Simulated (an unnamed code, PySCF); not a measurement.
Gas-phase reaction (SMILES): C1CS1 + 2 C (CH4) + S (H2S) -> CC (C2H6) [ethane] + 2 CS (CH4S) [methanethiol]; bond separation energy.

Each molecule is optimised on its own at B3LYP-D3(BJ)/def2-TZVP (unnamed code). Correlated levels leave the core frozen unless marked. No spin-orbit coupling. No relativistic terms. CBS marks a two-point X^-3 extrapolation of the correlation energy; Hartree-Fock from the larger set. The bracket is a focal-point correction in the basis named. Thermal terms are rigid-rotor harmonic-oscillator values from B3LYP-D3(BJ) frequencies (PySCF) at 298.15 K and 1 atm. 1 Eh = 627.5095 kcal/mol.

```json
[
 {"species": "C1CS1", "E, RI-MP2/CBS(cc-pV(T+d)Z,cc-pV(Q+d)Z)+[CCSD(T)-MP2]/cc-pV(T+d)Z (unnamed code) (Eh)": "-476.25505", "E, wB97X-V/def2-TZVPD (unnamed code) (Eh)": "-476.74328", "H - E (Eh)": "0.05920", "G - E (Eh)": "0.03026"},
 {"species": "C (CH4)", "E, RI-MP2/CBS(cc-pV(T+d)Z,cc-pV(Q+d)Z)+[CCSD(T)-MP2]/cc-pV(T+d)Z (unnamed code) (Eh)": "-40.46125", "E, wB97X-V/def2-TZVPD (unnamed code) (Eh)": "-40.51531", "H - E (Eh)": "0.04840", "G - E (Eh)": "0.02728"},
 {"species": "CC (C2H6)", "E, RI-MP2/CBS(cc-pV(T+d)Z,cc-pV(Q+d)Z)+[CCSD(T)-MP2]/cc-pV(T+d)Z (unnamed code) (Eh)": "-79.71807", "E, wB97X-V/def2-TZVPD (unnamed code) (Eh)": "-79.82947", "H - E (Eh)": "0.07887", "G - E (Eh)": "0.05302"},
 {"species": "CS (CH4S)", "E, RI-MP2/CBS(cc-pV(T+d)Z,cc-pV(Q+d)Z)+[CCSD(T)-MP2]/cc-pV(T+d)Z (unnamed code) (Eh)": "-438.22452", "E, wB97X-V/def2-TZVPD (unnamed code) (Eh)": "-438.65488", "H - E (Eh)": "0.05042", "G - E (Eh)": "0.02163"},
 {"species": "S (H2S)", "E, RI-MP2/CBS(cc-pV(T+d)Z,cc-pV(Q+d)Z)+[CCSD(T)-MP2]/cc-pV(T+d)Z (unnamed code) (Eh)": "-398.96967", "E, wB97X-V/def2-TZVPD (unnamed code) (Eh)": "-399.34268", "H - E (Eh)": "0.01881", "G - E (Eh)": "-0.00454"}
]
```

Question: Work out ΔE and ΔH, ΔG, ΔS and the equilibrium constant at 298.15 K at the first level, then ΔH at the second.

Answer: 
1. ΔE = [(-79.71807) + 2×(-438.22452)] - [(-476.25505) + 2×(-40.46125) + (-398.96967)] = -0.01989 Eh = -12.5 kcal/mol at RI-MP2/CBS(cc-pV(T+d)Z,cc-pV(Q+d)Z)+[CCSD(T)-MP2]/cc-pV(T+d)Z.
2. The terms H - E add up to 0.00490 Eh, so ΔH = (-0.01989 + (0.00490))×627.5095 = -9.4 kcal/mol.
3. The terms G - E add up to 0.01600 Eh, so ΔG = -2.4 kcal/mol, and ΔS = (0.00490 - (0.01600))×627509.5/298.15 = -23.4 cal/(mol K).
4. log10 K = -ΔG/(RT ln 10) = 1.8, with RT ln 10 = 1.3642 kcal/mol.
5. With ΔH and ΔS taken as constant, ΔG changes sign near ΔH/ΔS = 400 K, a rough figure that leaves out heat capacities.
6. At wB97X-V/def2-TZVPD the same steps give ΔE = -14.2 and ΔH = -11.1 kcal/mol, a shift of -1.7 from the first level.
7. Tabulated enthalpies of formation (C1CS1 19.6 kcal/mol, G2/97 table; C (CH4) -17.8 kcal/mol, ATcT 1.112; CC (C2H6) -20.0 kcal/mol, ATcT 1.112; CS (CH4S) -5.5 kcal/mol, G2/97 table; S (H2S) -4.9 kcal/mol, G2/97 table) give ΔH = -10.1, so the errors are +0.7 and -1.0 kcal/mol; the tables hold anharmonic motion, scalar relativity, which both levels lack, and core correlation, which the frozen-core level lacks. G2/97 and CRC values are older and not checked against later work.
